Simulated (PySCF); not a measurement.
C₄H₅N.
Atom-mapped SMILES: `[N:1]#[C:2][CH:3]1[CH2:4][CH2:5]1`

Probes without a nucleus sit at each ring's centroid and 1 Å off its mean plane on both sides; NICS is minus the shielding there, NICSzz its component along the normal. Level: GIAO PBE0/pcSseg-1 (PySCF, non-relativistic, gas phase) on the GFN2-xTB geometry, one conformer.

Ring bond lengths (Å), with Mayer bond orders in brackets: C3–C4 1.510 (0.92), C4–C5 1.490 (0.98), C5–C3 1.510 (0.92).

What do the NICS probes read (ppm)?

```csv
ring,type,NICS(0),"NICS(1), two faces","NICS(1)zz, two faces",rms pucker (Å),"centre to ring atoms, mean (Å)"
C3–C4–C5,3-membered carbocycle; formal bonds all single,-44.3,-8.5 / -9.0,-22.1 / -24.4,0.00,0.87
```

What can be read from them?

- C3–C4–C5: mean NICS(1)zz -23.2 ppm, shielded. C3, C4, C5 have four or more neighbours; no verdict on aromaticity is drawn. NICS(0) lies 36 ppm below the mean NICS(1).

At the second NICS(1) probe listed for ring C3–C4–C5, 1 Å off the ring, what do the in-plane components average?

The isotropic value is a third of the trace: (3 × -9.0 − (-24.4))/2 = -1.3 ppm.

How shielded are the nuclei of the rings and their hydrogens (means over atoms taken as equivalent)?

```csv
atoms,environment,σ isotropic (ppm)
C3,sp3 carbon next to a nitrile,189.7
C4 (×2),three-membered-ring carbon,176.9
H on C3,methine hydrogen,30.59
H on C4 (×2),methylene hydrogen,30.78
H on C4 (×2),methylene hydrogen,30.83
```

The PBE0/pcSseg-1 NMR shielding run behind this (10 atoms in its input) took 5.6 s of wall time on one thread (processor not recorded).
